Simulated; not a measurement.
# What each rung costs, and what it gives

The pair of HF (SMILES F, atoms 1–2) and C$_{2}$H$_{4}$O (SMILES CC=O, atoms 3–9), both closed shells, in one local arrangement (a lower one may exist), relaxed at PBE0-D4/def2-TZVP:

```xyz
9
angstrom
F -0.6182 -0.3888 -2.4651
H -0.2446 0.2748 -1.9027
C -0.0901 -0.5764 0.7725
C 0.3902 0.7789 0.3995
O 0.3693 1.2431 -0.7164
H -0.4809 -1.1177 -0.0877
H -0.8583 -0.4794 1.5465
H 0.7365 -1.1302 1.2296
H 0.7963 1.3959 1.2238
```

Interaction energies are counterpoise-corrected; the time is that of the whole pair.

Computed with an electronic-structure code (basis: as named in each row); correlated methods freeze the cores. B3LYP uses VWN-RPA correlation. Extrapolation: Hartree–Fock as exp(−7.88 √X), correlation as X^−2.97.

Times are rough, for one single point on 4 threads of a shared host (Intel Xeon 6975P-C).

The estimate by CCSD(T) at an estimated basis limit (MP2 extrapolated from triple and quadruple zeta, plus CCSD(T) − MP2 in triple zeta) is -0.436 eV.

| method | basis | time (s) | interaction energy (eV) | method less estimate |
| --- | --- | --- | --- | --- |
| HF | STO-3G | under 1 | 0.130 | 0.567 |
| PBE-D4 | STO-3G | under 1 | -0.111 | 0.325 |
| SPW92 | def2-SVP | under 1 | -0.613 | -0.177 |
| PBE-D4 | def2-SVP | under 1 | -0.417 | 0.019 |
| B3LYP-D4 | 6-31G | under 1 | -0.456 | -0.020 |
| PBE0-D4 | def2-SVP | under 1 | -0.435 | 0.001 |
| PBE-D4 | def2-TZVPPD | under 1 | -0.473 | -0.037 |
| revPBE-D4 | def2-TZVPPD | under 1 | -0.409 | 0.027 |
| wB97M-V | def2-SVP | under 1 | -0.400 | 0.036 |
| CCSD(T) | def2-SVP | 1 | -0.282 | 0.154 |
| BLYP-D4 | def2-TZVPPD | 1 | -0.437 | 0.000 |
| PBE0-D4 | def2-TZVPPD | 1 | -0.483 | -0.046 |
| B3LYP-D4 | def2-TZVPPD | 1 | -0.466 | -0.030 |
| r2SCAN-D4 | def2-TZVPPD | 1 | -0.491 | -0.054 |
| HSE06-D4 | def2-TZVPPD | 1 | -0.481 | -0.044 |
| wB97X-V | def2-TZVPPD | 3 | -0.463 | -0.027 |
| B2PLYP | def2-TZVPPD | 3 | -0.423 | 0.014 |
| B97M-V | def2-TZVPPD | 3 | -0.453 | -0.016 |
| wB97M-V | def2-TZVPPD | 3 | -0.456 | -0.019 |
| MP2 | def2-QZVPPD | 10 | -0.417 | 0.020 |
| CCSD(T) | def2-TZVPPD | 28 | -0.403 | 0.033 |

T1 diagnostic: at most 0.015.
